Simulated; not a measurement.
One start relaxed at several levels (unnamed code in def2-TZVP; correlated levels with the program's default frozen cores; r2SCANh unrestricted, CAM-B3LYP unrestricted, MP2 restricted, CCSD(T) restricted): hydrogen fluoride, multiplicity 1.

```xyz
2

F      0.4522     0.0070    -0.0078
H     -0.4522    -0.0070     0.0078
```
Charge 0, spin multiplicity 1.

MP2 started from a stationary point reached with r2SCANh/def2-TZVP; CCSD(T) started from a stationary point reached with r2SCANh/def2-TZVP. Bonds are judged by distance (1.2 times the sum of covalent radii, 1.32 for bridging hydrogen, 1.5 where pieces are held stiffly; atoms across a flat four-ring of two O, N, S or halogen bridges, and doubly bridged s-block atoms, are not joined).

```
level      first stationary point  lowering from it (kcal/mol)  final structure  point group  F–H bonds (Å)  lowest mode (cm⁻¹)  rough cost (core-s, shared machine)
---------  ----------------------  ---------------------------  ---------------  -----------  -------------  ------------------  -----------------------------------
r2SCANh                   minimum                          0.0       same bonds          C∞v          0.920                4141                                    4
CAM-B3LYP                 minimum                          0.0       same bonds          C∞v          0.924                4106                                    3
MP2                       minimum                          0.0       same bonds          C∞v          0.922                4143         2 (from a pre-relaxed start)
CCSD(T)                   minimum                          0.0       same bonds          C∞v          0.921                4141         7 (from a pre-relaxed start)
```

No other multiplicity that converged ends lower.
r2SCANh, CAM-B3LYP: At the end point <S²> = 0.00.
